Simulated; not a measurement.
Calculated with an electronic-structure code (gas phase, PBE0-D4/def2-TZVP geometries, no zero-point term in ΔE). CCSD(T)/CBS is the MP2 limit (def2-TZVPP, def2-QZVPP) plus CCSD(T) − MP2 in def2-TZVPP, frozen cores. This one scheme is used for every species. Functionals use def2-TZVPP. B3LYP here is the variant with VWN-RPA as its local correlation; programs differ in this. Each species was taken in one conformer, which may not be the lowest.

Reaction (formal hydrolysis of a C–C bond): `CC(F)=C=N` + H₂O → `N=C=C(O)F` + CH₄

`CC(F)=C=N`:

```xyz
9

C     1.044   -0.769   -0.090
C    -0.284   -0.215   -0.436
F    -0.805   -0.658   -1.605
C    -0.965    0.659    0.263
N    -1.637    1.363    1.006
H     1.387   -0.366    0.863
H     1.782   -0.522   -0.859
H     0.992   -1.859   -0.006
H    -1.513    2.367    0.863
```

H₂O:

Cartesian coordinates in Å:
```
O 0.027 0.312 0.231
H -0.744 -0.239 0.082
H 0.717 -0.073 -0.313
```

`N=C=C(O)F`:

```xyz
7

N    -0.548    1.556    1.001
C    -0.099    0.558    0.451
C     0.246   -0.575   -0.104
O     0.029   -0.883   -1.393
F     0.973   -1.474    0.581
H     0.051    2.382    0.920
H    -0.652   -1.564   -1.456
```

CH₄:

Cartesian coordinates in Å:
```
C 0.000 0.000 0.000
H 0.738 -0.648 -0.472
H -0.999 -0.400 -0.174
H 0.070 1.000 -0.426
H 0.191 0.047 1.072
```

| level | ΔE (kJ/mol) | difference from CCSD(T)/CBS |
| --- | --- | --- |
| LDA (SPW92) | 30.0 | -20.5 |
| revPBE-D4 | 35.4 | -15.1 |
| BLYP-D4 | 33.1 | -17.4 |
| B3LYP-D4 | 36.9 | -13.6 |
| ωB97M-V | 39.6 | -10.9 |
| B3LYP | 34.2 | -16.3 |
| CCSD/def2-SVP | 24.8 | -25.7 |
| CCSD(T)/def2-SVP | 23.6 | -26.9 |
| MP2/def2-TZVPP | 50.6 | 0.1 |
| SCS-MP2/def2-QZVPP | 51.1 | 0.6 |
| CCSD(T)/CBS | 50.5 | 0 |

Largest T1 diagnostic among the species: 0.014.

Leaving LDA and LC-ωPBE aside and taking each functional with its dispersion term where it has one, the values, not all of them listed here, spread over 11.3 kJ/mol, from BLYP-D4 to PBE-QIDH. At CCSD(T), def2-SVP lies −26.9 kJ/mol from the extrapolated value and def2-TZVPP −6.3 kJ/mol.

CCSD(T)/CBS has its own doubt, a few kJ/mol and more with outer-core shells, so smaller differences from it don't rank the levels.

Wall-clock times of runs on species here (3 to 9 atoms): revPBE-D4/def2-TZVPP single point (4 runs), 0.2 to 2.1 s each; PBE0-D4/def2-TZVPP single point (4 runs), 0.2 to 2.8 s each; CCSD(T)/def2-SVP single point (4 runs), 0.15 to 5.5 s each; B97M-V/def2-TZVPP single point (4 runs), 0.55 to 10 s each; PBE0-D4/def2-TZVP relaxation (4 runs), 0.8 to 37 s each; PBE0-D4/def2-TZVP vibrational analysis (4 runs), 0.8 s to 2.3 min each. They ran on 2 threads of Arm Neoverse V1 or Arm Neoverse V2 (where recorded). Some hosts were shared, and the program was a development build.
